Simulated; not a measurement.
Born–Oppenheimer molecular dynamics of C3H4O (8 atoms, charge 0, multiplicity 1). It starts from a relaxed structure.

Computed with an electronic-structure code, RKS BHLYP/def2-SVP.

| Quantity | Value |
| --- | --- |
| ensemble | NVE (velocity Verlet) |
| time step | 1 fs |
| steps asked | 300 |
| starting velocities drawn for | 1000 K |
| seed | 205125 |

Frames 5 fs apart, positions in Å, forces in eV/Å.

Velocities at 80 fs (Å/ps):

```
C -3.72 1.88 -3.35
C 4.91 3.24 2.20
O -2.75 -4.65 6.86
C 4.16 -1.89 -3.47
H -23.13 -15.07 -24.01
H -21.71 1.77 -25.45
H 12.21 51.49 5.50
H 12.56 -2.88 -9.75
```

```xyz
8
Properties=species:S:1:pos:R:3:forces:R:3 time_fs=80 energy_less_start_eV=0.370 T=536
C 0.184 1.451 -1.487 0.44 -0.16 0.17
C 0.532 0.582 -0.720 -0.37 1.20 -1.39
O 0.860 -0.405 0.026 -2.04 -0.36 1.16
C -0.321 -1.032 0.716 -0.15 1.19 -2.05
H -0.010 2.231 -2.217 0.03 -0.55 0.64
H 0.143 -1.953 0.937 -0.21 -1.47 0.65
H -1.232 -1.132 -0.013 1.96 0.19 1.32
H -0.622 -0.479 1.624 0.34 -0.04 -0.50
8
Properties=species:S:1:pos:R:3:forces:R:3 time_fs=85 energy_less_start_eV=0.293 T=636
C 0.172 1.454 -1.498 0.72 -1.29 1.12
C 0.552 0.606 -0.721 -0.36 -0.85 0.06
O 0.834 -0.426 0.064 0.10 1.77 -1.06
C -0.293 -1.029 0.685 2.43 -0.94 1.14
H -0.119 2.111 -2.271 -0.09 0.46 -0.18
H 0.008 -2.103 0.878 -0.71 1.31 -0.16
H -1.095 -0.892 0.052 -2.16 -0.40 -1.60
H -0.531 -0.485 1.587 0.07 -0.07 0.68
8
Properties=species:S:1:pos:R:3:forces:R:3 time_fs=90 energy_less_start_eV=0.535 T=325
C 0.170 1.438 -1.495 -0.17 0.18 -0.54
C 0.566 0.614 -0.720 -0.14 -2.25 1.28
O 0.811 -0.422 0.087 2.68 2.25 -2.44
C -0.249 -1.028 0.660 -4.68 1.81 0.29
H -0.224 2.040 -2.301 0.40 -0.04 0.57
H -0.223 -2.093 0.810 0.86 -0.52 -0.27
H -1.169 -0.776 -0.021 1.27 -0.85 1.51
H -0.423 -0.528 1.642 -0.21 -0.58 -0.40
8
Properties=species:S:1:pos:R:3:forces:R:3 time_fs=95 energy_less_start_eV=0.417 T=479
C 0.170 1.417 -1.492 0.60 -1.40 1.28
C 0.573 0.588 -0.703 -1.12 1.33 -1.83
O 0.824 -0.388 0.079 1.54 -0.43 -0.03
C -0.274 -1.006 0.646 0.60 -1.93 1.91
H -0.264 2.003 -2.258 0.10 0.50 -0.21
H -0.283 -2.121 0.672 1.08 0.66 -0.24
H -1.123 -0.798 0.118 -2.55 1.06 -1.44
H -0.360 -0.675 1.667 -0.26 0.22 0.56
8
Properties=species:S:1:pos:R:3:forces:R:3 time_fs=100 energy_less_start_eV=0.375 T=528
C 0.175 1.381 -1.477 -1.16 2.21 -2.15
C 0.563 0.577 -0.712 0.32 -0.36 0.14
O 0.859 -0.359 0.069 -0.77 -1.62 1.93
C -0.314 -1.004 0.656 -0.71 0.10 -0.48
H -0.251 2.039 -2.208 0.33 -0.01 0.24
H -0.126 -2.070 0.494 -0.33 0.09 0.16
H -1.321 -0.688 0.140 2.25 -0.46 0.93
H -0.351 -0.797 1.748 0.05 0.05 -0.76
8
Properties=species:S:1:pos:R:3:forces:R:3 time_fs=105 energy_less_start_eV=0.563 T=293
C 0.163 1.376 -1.493 -0.35 0.94 -0.77
C 0.556 0.564 -0.724 0.35 0.03 -0.07
O 0.884 -0.351 0.085 -1.51 -0.52 1.61
C -0.353 -1.007 0.661 5.17 -1.44 -0.01
H -0.187 2.120 -2.151 -0.09 0.37 -0.36
H -0.031 -2.000 0.343 -1.41 -0.46 0.44
H -1.210 -0.617 0.266 -2.33 0.97 -1.49
H -0.334 -0.901 1.727 0.16 0.10 0.65
8
Properties=species:S:1:pos:R:3:forces:R:3 time_fs=110 energy_less_start_eV=0.353 T=558
C 0.145 1.392 -1.526 0.87 -0.95 1.20
C 0.556 0.553 -0.738 -0.48 1.59 -1.31
O 0.887 -0.351 0.124 -1.73 0.05 0.18
C -0.326 -1.022 0.658 -0.15 1.01 -0.79
H -0.125 2.239 -2.140 0.11 -0.58 0.24
H -0.221 -2.046 0.284 -0.50 0.08 0.27
H -1.273 -0.479 0.234 1.89 -1.22 0.95
H -0.288 -0.986 1.768 -0.01 0.02 -0.74
8
Properties=species:S:1:pos:R:3:forces:R:3 time_fs=115 energy_less_start_eV=0.477 T=402
C 0.141 1.393 -1.538 0.59 0.08 0.29
C 0.548 0.566 -0.770 0.46 -1.64 1.84
O 0.866 -0.351 0.165 -0.67 1.09 -2.26
C -0.286 -1.029 0.643 0.99 -1.66 0.42
H -0.051 2.272 -2.106 -0.22 -0.07 -0.28
H -0.520 -2.060 0.288 1.23 0.44 -0.21
H -1.104 -0.502 0.328 -2.48 1.70 -0.43
H -0.238 -1.063 1.714 0.10 0.05 0.64
8
Properties=species:S:1:pos:R:3:forces:R:3 time_fs=120 energy_less_start_eV=0.511 T=356
C 0.150 1.393 -1.543 0.81 -0.36 0.63
C 0.548 0.553 -0.774 -0.05 -0.65 1.03
O 0.835 -0.335 0.174 0.78 0.97 -2.45
C -0.251 -1.048 0.633 -3.97 2.15 1.70
H -0.022 2.270 -2.123 -0.20 -0.14 -0.23
H -0.568 -2.006 0.235 1.02 -0.38 -0.76
H -1.184 -0.358 0.442 1.47 -1.44 0.62
H -0.166 -1.133 1.733 0.14 -0.15 -0.54
8
Properties=species:S:1:pos:R:3:forces:R:3 time_fs=125 energy_less_start_eV=0.221 T=723
C 0.175 1.386 -1.536 0.65 -0.51 0.52
C 0.545 0.531 -0.759 -0.96 2.17 -1.59
O 0.814 -0.307 0.151 0.94 -0.68 0.48
C -0.276 -1.040 0.650 1.50 -1.75 -0.12
H -0.036 2.223 -2.184 0.03 -0.53 0.20
H -0.383 -1.982 0.050 -0.25 0.82 0.64
H -1.105 -0.416 0.646 -2.10 0.93 -0.33
H -0.059 -1.244 1.690 0.19 -0.46 0.20
8
Properties=species:S:1:pos:R:3:forces:R:3 time_fs=130 energy_less_start_eV=0.444 T=441
C 0.210 1.374 -1.523 -0.71 1.98 -2.12
C 0.528 0.540 -0.765 0.25 -0.76 1.11
O 0.807 -0.286 0.132 0.36 -0.81 2.08
C -0.290 -1.048 0.671 0.35 0.85 0.58
H -0.055 2.098 -2.231 -0.17 0.54 -0.55
H -0.263 -1.849 -0.042 -1.46 -0.92 -0.13
H -1.266 -0.429 0.802 1.80 -1.21 -0.53
H 0.077 -1.438 1.640 -0.42 0.33 -0.44
8
Properties=species:S:1:pos:R:3:forces:R:3 time_fs=135 energy_less_start_eV=0.277 T=648
C 0.234 1.396 -1.548 -0.61 0.71 -1.33
C 0.512 0.545 -0.759 -0.25 0.93 -0.52
O 0.804 -0.279 0.144 -0.37 -1.00 2.03
C -0.287 -1.056 0.693 2.39 -2.44 -2.43
H -0.093 2.036 -2.352 0.33 -0.21 0.47
H -0.447 -1.833 -0.100 -0.31 0.41 0.81
H -1.207 -0.580 0.857 -1.03 1.42 0.46
H 0.137 -1.579 1.538 -0.16 0.18 0.50
```

Of the whole run (300 fs, mean temperature of the second half 544 K): The conserved energy stayed within 2 meV per atom of its start (net change 1.2 meV per atom), so the integration is sound. Over the second half the temperature averaged 0.54 of the 1000 K drawn at the start: a run that starts near a minimum puts about half its kinetic energy into the potential. A run of 0.3 ps of so small a system gives no equilibrium averages.

Run time: 6.3 min on 1 thread of Arm Neoverse V2 (shared host), peak memory 0.12 GiB.
